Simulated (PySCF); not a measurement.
Intended: CHF₃, triplet, at the geometry of the source list (a higher spin typed on purpose: for a closed-shell molecule this is an excited state), MP2/3-21G (PySCF).

Here is a job for PySCF.
```python
from pyscf import gto, scf, mp

mol = gto.M(
    atom='''
F     1.09170000   -0.61180000   -0.38280000
C     0.00120000    0.00460000    0.05840000
F    -1.06050000   -0.69170000   -0.33100000
F    -0.05690000    1.20690000   -0.50290000
H     0.02450000    0.09200000    1.15840000
''',
    basis='3-21g',
    spin=3,
    verbose=5,
)

mf = scf.UHF(mol)
mf.kernel()

pt = mp.MP2(mf)
pt.kernel()
print('E(MP2) = %.10f' % pt.e_tot)
```

Output, abridged:

```
Traceback (most recent call last):
  File "input.py", line 3, in <module>
  File "site-packages/pyscf/gto/mole.py", line 119, in M
  File "site-packages/pyscf/gto/mole.py", line 2604, in build
  File "site-packages/pyscf/gto/mole.py", line 2392, in nelec
RuntimeError: Electron number 34 and spin 3 are not consistent
Note mol.spin = 2S = Nalpha - Nbeta, not 2S+1
```

### Question
Why isn't this the intended calculation, and what should change?

### Answer
spin was given the multiplicity 2S+1, but PySCF reads 2S. The program stops before any SCF cycle: `RuntimeError: Electron number 34 and spin 3 are not consistent`. Mend: spin=2.
```diff
     basis='3-21g',
-    spin=3,
+    spin=2,
 )
```
The mended run converges to -334.95282 Eh.
